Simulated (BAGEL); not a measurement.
# HS− (hydrosulfide): FCI/STO-3G (density fitting with qzvpp-jkfit)

Aim: the energy change on altering one bond length of HS− (hydrosulfide) at FCI/STO-3G (density fitting with qzvpp-jkfit), from 2 runs. 

The calculation is run with BAGEL 1.2.2.

1 further run of the same task is left out (set aside as unsound or not needed). Runs told in other sessions of the task aren't counted.

## Step 1: The molecule

The species is HS− (2 atoms), meant as a singlet with charge -1. SMILES: `[SH-]`. The coordinates come from a PBE0-D4/def2-TZVPD relaxation.

Bond lengths: S1–H2 1.346 Å.

## Step 2: The energy at FCI/STO-3G (density fitting with qzvpp-jkfit)

input.json reads:

```json
{ "bagel": [

{
  "title": "molecule",
  "basis": "sto-3g",
  "df_basis": "qzvpp-jkfit",
  "angstrom": true,
  "geometry": [
    { "atom": "S", "xyz": [       0.574700,      -0.187900,       0.295500 ] },
    { "atom": "H", "xyz": [      -0.574700,       0.187900,      -0.295500 ] }
  ]
},

{ "title": "hf", "charge": -1 },

{ "title": "fci", "nstate": 1, "charge": -1, "ncore": 5 }

]}
```

Started as:

```bash
$ BAGEL_NUM_THREADS=1 BAGEL input.json > input.out
```

Output:

```text
* using 1 threads per process

  ===============================================================
  ===============================================================

  *** Geometry ***

  { "atom" : "S", "xyz" : [      1.086026,     -0.355080,      0.558414 ] },
  { "atom" : "H", "xyz" : [     -1.086026,      0.355080,     -0.558414 ] },

  Number of auxiliary basis functions:      146

  Since a DF basis is specified, we compute 2- and 3-index integrals:
    o Being stored without compression. Storage requirement is 0.000 GB

  Number of basis functions:       10
  Number of electrons      :       17

    * METHOD: MOLECULE                             0.01

  *** RHF ***

  === Nuclear Repulsion ===
     6.2905225436

      * DIIS with orbital gradients will be used.

  === RHF iteration (sto-3g) ===
      0       -393.45814305          0.03140246           0.00
      1       -393.50568691          0.00286981           0.00
      2       -393.50598281          0.00014276           0.00
      3       -393.50598364          0.00001251           0.00
      4       -393.50598366          0.00000025           0.00
      5       -393.50598366          0.00000000           0.00
    * SCF iteration converged.

    * Permanent dipole moment:
           (   -0.019080,     0.006238,    -0.009811) a.u.

    * METHOD: HF                                   0.02

  ---------------------------
        FCI calculation
  ---------------------------

  Performs exactly the same way as Knowles & Handy 1984 CPL

  o alpha-beta strings
      length:            10
  o size of the space
      determinant space:  25
      spin-adapted space: 15

  o single displacement lists (alpha)
      length:            40
  o single displacement lists (beta)
      length:            40

     guess   0:   closed 1111.                open .....

  === FCI iteration ===

      0  0      -393.50598366     3.34e-02      0.00
      1  0      -393.52580941     4.73e-03      0.00
      2  0      -393.52619659     6.52e-04      0.00
      3  0      -393.52620448     8.68e-05      0.00
      4  0      -393.52620470     5.31e-07      0.00
      5  0      -393.52620470     3.46e-08      0.00
      6  0 *    -393.52620470     3.05e-15      0.00

     * ci vector, state   0, <S^2> = 0.0000
       2222.     0.9923531492
       2.222    -0.1059866757

    * METHOD: FCI                                  0.00

  ===============================================================
```

It took 0.18 s on 1 thread of Intel Xeon 6975P-C (Granite Rapids), shared host.

## Step 3: The distorted shape, same level

input.json reads:

```json
{ "bagel": [

{
  "title": "molecule",
  "basis": "sto-3g",
  "df_basis": "qzvpp-jkfit",
  "angstrom": true,
  "geometry": [
    { "atom": "S", "xyz": [    0.919557,   -0.300652,    0.472819 ] },
    { "atom": "H", "xyz": [   -0.574700,    0.187900,   -0.295500 ] }
  ]
},
{ "title": "hf", "charge": -1 },
{ "title": "fci", "nstate": 1, "charge": -1, "ncore": 5 }

]}
```

Started as:

```bash
$ BAGEL_NUM_THREADS=1 BAGEL input.json > input.out
```

Output:

```text
* using 1 threads per process

  ===============================================================
  ===============================================================

  *** Geometry ***

  { "atom" : "S", "xyz" : [      1.737711,     -0.568150,      0.893498 ] },
  { "atom" : "H", "xyz" : [     -1.086026,      0.355080,     -0.558414 ] },

  Number of auxiliary basis functions:      146

  Since a DF basis is specified, we compute 2- and 3-index integrals:
    o Being stored without compression. Storage requirement is 0.000 GB

  Number of basis functions:       10
  Number of electrons      :       17

    * METHOD: MOLECULE                             0.01

  *** RHF ***

  === Nuclear Repulsion ===
     4.8387437828

      * DIIS with orbital gradients will be used.

  === RHF iteration (sto-3g) ===
      0       -393.37080987          0.04216429           0.00
      1       -393.45125283          0.00296287           0.00
      2       -393.45169042          0.00052187           0.00
      3       -393.45170328          0.00002795           0.00
      4       -393.45170331          0.00000048           0.00
      5       -393.45170331          0.00000001           0.00
      6       -393.45170331          0.00000000           0.00
    * SCF iteration converged.

    * Permanent dipole moment:
           (   -0.534290,     0.174688,    -0.274722) a.u.

    * METHOD: HF                                   0.02

  ---------------------------
        FCI calculation
  ---------------------------

  Performs exactly the same way as Knowles & Handy 1984 CPL

  o alpha-beta strings
      length:            10
  o size of the space
      determinant space:  25
      spin-adapted space: 15

  o single displacement lists (alpha)
      length:            40
  o single displacement lists (beta)
      length:            40

     guess   0:   closed 1111.                open .....

  === FCI iteration ===

      0  0      -393.45170331     3.62e-02      0.00
      1  0      -393.48609268     6.44e-03      0.00
      2  0      -393.48764113     1.15e-03      0.00
      3  0      -393.48767473     3.07e-04      0.00
      4  0      -393.48767695     2.53e-05      0.00
      5  0      -393.48767697     3.25e-07      0.00
      6  0 *    -393.48767697     2.91e-15      0.00

     * ci vector, state   0, <S^2> = -0.0000
       2222.    -0.9785138669
       2.222     0.1916745652

    * METHOD: FCI                                  0.00

  ===============================================================
```

Run time: 0.18 s. Hardware: 1 thread of Intel Xeon 6975P-C (Granite Rapids), shared host.

## Step 4: Summary of results

At FCI/STO-3G (density fitting with qzvpp-jkfit), 5 core orbitals frozen:

```
                                                         quantity          value
                                        first shape: total energy  -393.52620 Eh
                                    distorted shape: total energy  -393.48768 Eh
energy change with the S1–H2 bond stretched from 1.346 to 1.750 Å       1.048 eV
```

With the S1–H2 bond stretched from 1.346 to 1.750 Å the energy rises by 1.05 eV (101 kJ/mol). The first shape isn't relaxed at this level, so the change isn't measured from a minimum. The minimal basis adds a large error of its own.
